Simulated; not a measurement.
The input (input.yaml):

```yaml
crystal:
  periodic: [false, false, false]
  atoms:
    - { symbol: C, position_ang: [1.20212, 1.21158, 0.57008] }
    - { symbol: C, position_ang: [0.64556, 0.15126, 0.0128] }
    - { symbol: "N", position_ang: [-0.25713, -0.34759, -0.69272] }
    - { symbol: C, position_ang: [-1.28132, -1.1468, -0.54385] }
    - { symbol: H, position_ang: [2.23497, 1.19528, 0.9197] }
    - { symbol: H, position_ang: [0.68909, 2.17061, 0.73901] }
    - { symbol: H, position_ang: [-1.707, -1.23551, 0.45405] }
    - { symbol: H, position_ang: [-1.92329, -1.47381, -1.37176] }
total_charge: -1
basis:
  gaussian: { orbitals: def2-SVP }
hamiltonian:
  xc: pbe
relax:
  f_tol: 0.015
  max_steps: 40
```

Command:

```bash
$ dft run input.yaml --threads 1 --pin off --max-ram 2048MiB --backend cpu --events-out ev --progress --plain --runs-dir out
```

Hardware: 1 thread of Arm Neoverse V2, on a shared host.

Problem. Roughly how long does this run take, and how much memory?

Solution. 17 s, with a peak of 0.13 GiB, for 11 ionic steps.
